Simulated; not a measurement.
This session for a single point in a Gaussian basis of C4HNO, SMILES N#CC#CC=O with the DFT code, driven from Python holds a mistake.

The cells in order, each with its output:

In [1]:
```python
import dft
```

In [2]:
```python
config = {
    "basis": "6-31G*",
    "functional": "pbe0",
    "vdw": "d3bj",
}
```

In [3]:
```python
GEOMETRY = """
N     3.28680   -0.55160    1.23710
C     2.21360   -0.37220    0.83560
C     0.79360   -0.13000    0.28810
C    -0.31350    0.05810   -0.13640
C    -1.64510    0.28020   -0.63300
O    -2.61400    0.11700    0.09320
H    -1.72140    0.59850   -1.68460
"""
```

In [4]:
```python
c4hno = dft.Crystal.molecule()
for line in GEOMETRY.strip().splitlines():
    symbol, *xyz = line.split()
    c4hno = c4hno.atom(symbol, [float(v) for v in xyz])
```

In [5]:
```python
base = (
    c4hno.calculation()
    .basis(gaussian=config["basis"])
    .functional(config["functional"], dispersion=config["vdw"])
    .spin("collinear", total=1)
)
out = base.run(threads=1)
summary = out.report
```
```text
Traceback (most recent call last):
  File "<cell 5>", line 7, in <module>
    out = base.run(threads=1)
  ...
dft.GaussianBasisError: a molecule whose nuclei and cores have a total charge of 40 cannot have a net charge of 0 together with 1 unpaired electrons
```

Find the fault and give the corrected session.

The fault: the count of unpaired electrons doesn't fit the count of electrons. The change:

```diff
--- before
+++ after
@@
     .functional(config["functional"], dispersion=config["vdw"])
-    .spin("collinear", total=1)
 )
```

Run as a notebook:

(earlier cells as before)

```python
base = (
    c4hno.calculation()
    .basis(gaussian=config["basis"])
    .functional(config["functional"], dispersion=config["vdw"])
)
out = base.run(threads=1)
summary = out.report
```

```python
summary["n_occupied"], summary["n_virtual"]
```

    ([20, 20], [72, 72])

```python
summary["positions_ang"]
```

    [[3.2868, -0.5516, 1.2371], [2.2136, -0.3722, 0.8356], [0.7936, -0.13, 0.2881],
     [-0.3135, 0.0581, -0.1364], [-1.6451, 0.2802, -0.633], [-2.614, 0.117, 0.0932],
     [-1.7214, 0.5985, -1.6846]]

```python
summary["converged"], summary["free_energy_ev"]
```

    (True, -7688.398222824649)

```python
print("reference energy %16.6f eV" % summary["reference_energy_ev"])
print("total energy     %16.6f eV" % summary["free_energy_ev"])
print("occupied orbitals outside the frozen core (up, down):", summary["n_occupied"], " frozen:", summary["n_frozen"], " virtual:", summary["n_virtual"])
```

    reference energy     -7688.285342 eV
    total energy         -7688.398223 eV
    occupied orbitals outside the frozen core (up, down): [20, 20]  frozen: 0  virtual: [72, 72]

Reading the output:
- Total energies depend on the basis set; only differences at equal settings carry meaning.
- The geometry is a force-field or estimated start, not a minimum of this method, and the basis set is short of its limit.
- Total less reference energy is the dispersion correction.
- Run time: 2.4 s on 1 thread of Arm Neoverse V1, on a shared host, peak memory 0.22 GiB.
